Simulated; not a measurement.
Input for the program: R-CCSD(T)/aug-cc-pVDZ on C2H6 (SMILES CC) with ghost functions, monomers drawn apart or pushed together.

Input:
```yaml
crystal:
  periodic: [false, false, false]
  atoms:
    - {symbol: C, position_ang: [-0.59832801, -0.09314289, 6.61069725]}
    - {symbol: C, position_ang: [0.92575996, -0.12660885, 6.67088178]}
    - {symbol: H, position_ang: [-0.99093433, -0.94911750, 6.05668845]}
    - {symbol: H, position_ang: [-0.95465948, 0.81637054, 6.12122266]}
    - {symbol: H, position_ang: [-1.04005654, -0.12050248, 7.60883524]}
    - {symbol: H, position_ang: [1.28047478, -1.03357248, 7.16425156]}
    - {symbol: H, position_ang: [1.31670498, 0.72679871, 7.22828177]}
    - {symbol: H, position_ang: [1.36168423, -0.09929991, 5.67140001]}
basis:
  gaussian:
    orbitals: aug-cc-pVDZ
    ghost_atoms:
      - {symbol: C, position_ang: [-0.65061802, 0.13229705, 0.32227154]}
      - {symbol: N, position_ang: [0.47092817, 0.11114744, 0.08739268]}
      - {symbol: H, position_ang: [-1.69294343, 0.15183990, 0.54699430]}
magnetization: {spin_polarized: false}
correlation: {method: ccsd_t, electrons: outside_noble_gas}
scf: {lower_state_search: off}
```

The head of its log:

```
WARN dft: RAYON_NUM_THREADS=1 ignored (pool sized by the plan → 1); use --threads N
Functional definition: HF
these checks for a lower state are left out or cut short: stability, starts, cluster_reference, orbital_swaps, neighbouring_geometries, increment
integrals: 0.39 GiB planned
1315 factors; integrals over basis functions are off by at most 1.3e-3 eV
mean field: 0.32 GiB planned
mean field evaluation 1: about -2153.7732 eV, gradient 3.0e1 eV
mean field evaluation 2: about -2153.7733 eV, gradient 3.0e1 eV
mean field evaluation 4: about -2156.1330 eV, gradient 2.3e0 eV
mean field evaluation 8: about -2156.1559 eV, gradient 3.7e-4 eV
mean field -2156.15592219 eV, -79.2372686455 hartree, gradient 2.0e-6 eV, S^2 0.000000; 0 other end points of the search recorded, 0 dependent functions left out
2 core orbitals not correlated
reference -2156.15592219 eV, -79.2372686455 hartree; 7, 7 occupied and 146, 146 virtual orbitals, 1315 factors
```

### Question
Give the final energy of this run.

### Answer
-79.5972 hartree (reference determinant -79.2373, T1 diagnostic 0.007).
